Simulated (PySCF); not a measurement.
**BNH4 (SMILES BN): FCI/STO-6G**

What is the vertical singlet–triplet gap of BNH4 at FCI/STO-6G? The job is set up through a Python script.

The results are computed with PySCF 2.14.0.

5 further runs of the same task are left out: 5 set aside as unsound or not needed.

**1. The system as given**

The species is BNH4 (6 atoms), meant as a singlet with charge 0. SMILES: `BN`. The coordinates come from a PBE0-D4/def2-TZVP relaxation.

Bond lengths: B1–N2 1.385 Å, B1–H3 1.197 Å, B1–H4 1.197 Å, N2–H5 1.006 Å, N2–H6 1.006 Å. Angles: B1–N2–H5 123.2°, B1–N2–H6 123.2°, N2–B1–H3 119.0°, N2–B1–H4 119.0°, H5–N2–H6 113.5°, H3–B1–H4 122.0°.

**2. A single-point energy at FCI/STO-6G**

input.py

```python
from pyscf import gto, scf, mcscf
from pyscf import fci

mol = gto.M(
    atom=[
    ('B', (-0.128200, -0.679600, -0.025600)),
    ('N', (0.146100, 0.677400, 0.010800)),
    ('H', (0.225800, -1.368000, 0.887500)),
    ('H', (-0.712000, -1.128700, -0.969200)),
    ('H', (-0.121600, 1.313700, -0.720800)),
    ('H', (0.632000, 1.121400, 0.771300)),
],
    spin=0,
    verbose=4,
    basis='sto-6g',
    max_memory=1860,
)

myscf = scf.RHF(mol)
myscf.conv_tol = 1e-10
myscf.kernel()
if not myscf.converged:
    myscf = myscf.newton().run(myscf.mo_coeff, myscf.mo_occ)

cas = mcscf.CASCI(myscf, myscf.mo_coeff.shape[-1] - 2, (mol.nelec[0] - 2, mol.nelec[1] - 2))  # full CI above the frozen core
cas.fcisolver = fci.direct_spin0.FCI(mol)  # even spin states alone
cas.kernel()
print('<S^2> = %.4f' % cas.fcisolver.spin_square(cas.ci, cas.ncas, cas.nelecas)[0])
etot = cas.e_tot
print('E = %.10f Eh' % etot)
```

Command:

```bash
OMP_NUM_THREADS=1 python input.py
```

The log of the run:

```text
PySCF version 2.14.0

[INPUT] num. atoms = 6
[INPUT] num. electrons = 16
[INPUT] charge = 0
[INPUT] spin (= nelec alpha-beta = 2S) = 0
[INPUT] symmetry False subgroup None
[INPUT] Mole.unit = angstrom
[INPUT] Symbol           X                Y                Z      unit          X                Y                Z       unit  Magmom
[INPUT]  1 B     -0.128200000000  -0.679600000000  -0.025600000000 AA   -0.242262889169  -1.284257874254  -0.048376988789 Bohr   0.0
[INPUT]  2 N      0.146100000000   0.677400000000   0.010800000000 AA    0.276088986799   1.280100476780   0.020409042145 Bohr   0.0
[INPUT]  3 H      0.225800000000  -1.368000000000   0.887500000000 AA    0.426700158927  -2.585145338405   1.677131935551 Bohr   0.0
[INPUT]  4 H     -0.712000000000  -1.128700000000  -0.969200000000 AA   -1.345485000690  -2.132933876797  -1.831522559928 Bohr   0.0
[INPUT]  5 H     -0.121600000000   1.313700000000  -0.720800000000 AA   -0.229790696747   2.482533209841  -1.362114590586 Bohr   0.0
[INPUT]  6 H      0.632000000000   1.121400000000   0.771300000000 AA    1.194306910725   2.119138876087   1.457545759877 Bohr   0.0

nuclear repulsion = 32.3160930632083
number of shells = 10
number of NR pGTOs = 84
number of NR cGTOs = 14
basis = sto-6g
ecp = {}

******** <class 'pyscf.scf.hf.RHF'> ********
method = RHF
initial guess = minao
damping factor = 0
level_shift factor = 0
DIIS = <class 'pyscf.scf.diis.CDIIS'>
diis_start_cycle = 1
diis_space = 8
diis_damp = 0
SCF conv_tol = 1e-10
SCF conv_tol_grad = None
SCF max_cycles = 50
direct_scf = True
direct_scf_tol = 1e-13
Set gradient conv threshold to 1e-05
Initial guess from minao.
init E= -81.3183141811141
  HOMO = -0.285259590842765  LUMO = 0.20832872431333  gap/eV = 13.43122
cycle= 1 E= -81.2278151766986  delta_E= 0.0905  |g|= 0.243  |ddm|= 2.64
  HOMO = -0.342139555713629  LUMO = 0.336975671696136  gap/eV = 18.47967
cycle= 2 E= -81.2493395028154  delta_E= -0.0215  |g|= 0.0701  |ddm|=  0.4
  HOMO = -0.389423454692638  LUMO = 0.33125195578339  gap/eV = 19.61058
cycle= 3 E= -81.2511736809408  delta_E= -0.00183  |g|= 0.0212  |ddm|= 0.108
  HOMO = -0.381931875760551  LUMO = 0.329839080077535  gap/eV = 19.36827
cycle= 4 E= -81.2513547722955  delta_E= -0.000181  |g|= 0.00222  |ddm|= 0.0376
  HOMO = -0.381241380136593  LUMO = 0.330671682598105  gap/eV = 19.37214
cycle= 5 E= -81.2513584859043  delta_E= -3.71e-06  |g|= 0.000753  |ddm|= 0.00507
  HOMO = -0.3813516457915  LUMO = 0.330438374959307  gap/eV = 19.36879
cycle= 6 E= -81.2513589157571  delta_E= -4.3e-07  |g|= 8.9e-05  |ddm|= 0.00221
  HOMO = -0.381340317878568  LUMO = 0.330454142556013  gap/eV = 19.36891
cycle= 7 E= -81.2513589207879  delta_E= -5.03e-09  |g|= 6.8e-06  |ddm|= 0.000234
  HOMO = -0.381340980679778  LUMO = 0.330453878308643  gap/eV = 19.36892
cycle= 8 E= -81.2513589208118  delta_E= -2.4e-11  |g|= 9.98e-07  |ddm|= 1.35e-05
  HOMO = -0.381340987826029  LUMO = 0.330453888799186  gap/eV = 19.36893
Extra cycle  E= -81.2513589208123  delta_E= -4.26e-13  |g|= 3.06e-07  |ddm|= 1.62e-06
converged SCF energy = -81.2513589208123

******** <class 'pyscf.mcscf.casci.CASCI'> ********
CAS (6e+6e, 12o), ncore = 2, nvir = 0
natorb = False
canonicalization = True
sorting_mo_energy = False
******** <class 'pyscf.fci.direct_spin0.FCISolver'> ********
max. cycles = 100
conv_tol = 1e-10
davidson only = False
linear dependence = 1e-14
level shift = 0.001
max iter space = 12
nroots = 1
pspace_size = 400
spin = None
Density matrix diagonal elements [1.98674775 1.97880387 1.97689603 1.97503695 1.97606364 1.95494282
 0.04578377 0.02280378 0.02293781 0.02268297 0.01939894 0.01790166]
CASCI converged
CASCI E = -81.3742253160960  E(CI) = -33.5522896592471  S^2 = 0.0000000
<S^2> = 0.0000
E = -81.3742253161 Eh
```

Run time: 3.9 s. Hardware: 1 thread of Intel Xeon 6975P-C (Granite Rapids), shared host; peak memory 0.3 GiB.

**3. The triplet**

start.xyz

```xyz
6
BH4N
B     -0.128200    -0.679600    -0.025600
N      0.146100     0.677400     0.010800
H      0.225800    -1.368000     0.887500
H     -0.712000    -1.128700    -0.969200
H     -0.121600     1.313700    -0.720800
H      0.632000     1.121400     0.771300
```

run.py

```python
from pyscf import gto, mcscf

mol = gto.M(
    atom='start.xyz',
    max_memory=1860,
    basis='sto-6g',
    spin=2,
    charge=0,
    verbose=3,
)

myscf = mol.ROHF()
myscf.conv_tol = 1e-10
myscf.kernel()
if not myscf.converged:
    myscf = myscf.newton().run(myscf.mo_coeff, myscf.mo_occ)

cas = mcscf.CASCI(myscf, myscf.mo_coeff.shape[-1] - 2, (mol.nelec[0] - 2, mol.nelec[1] - 2))  # full CI above the frozen core
cas.fix_spin_(ss=2.0)
cas.kernel()
e_tot = cas.e_tot
print(f'total energy: {e_tot:.8f} hartree')
```

Command:

```bash
OMP_NUM_THREADS=1 python run.py
```

The log of the run:

```text
converged SCF energy = -81.0013993698655
CASCI E = -81.1027481638419  E(CI) = -33.2807233059840  S^2 = 2.0000000
total energy: -81.10274816 hartree
```

Wall time 4.2 s (1 thread of Intel Xeon 6975P-C (Granite Rapids), shared host); peak memory 0.25 GiB.

**4. What came out**

Level: FCI/STO-6G, 2 core orbitals frozen.

```
                                            quantity         value
                               singlet: total energy  -81.37423 Eh
       singlet: dipole moment (Hartree–Fock density)        1.72 D
        singlet: HOMO energy (Hartree–Fock orbitals)     -10.38 eV
        singlet: LUMO energy (Hartree–Fock orbitals)       8.99 eV
      singlet: HOMO–LUMO gap (Hartree–Fock orbitals)      19.37 eV
singlet: correlation energy (2 core orbitals frozen)    -122.9 mEh
                               triplet: total energy  -81.10275 Eh
       triplet: dipole moment (Hartree–Fock density)        6.08 D
triplet: correlation energy (2 core orbitals frozen)    -101.3 mEh
    vertical energy of the triplet above the singlet      7.387 eV
```

At this shape the triplet lies 7.39 eV (170 kcal/mol) above the singlet. In a minimal basis such a difference can be off by several eV, whatever the method. Mulliken charges (singlet) of the mean-field density run from -0.51 on N2 to +0.30 on B1; they depend strongly on the basis. Mulliken charges (triplet) of the mean-field density run from -0.21 on N2 to +0.28 on H6.
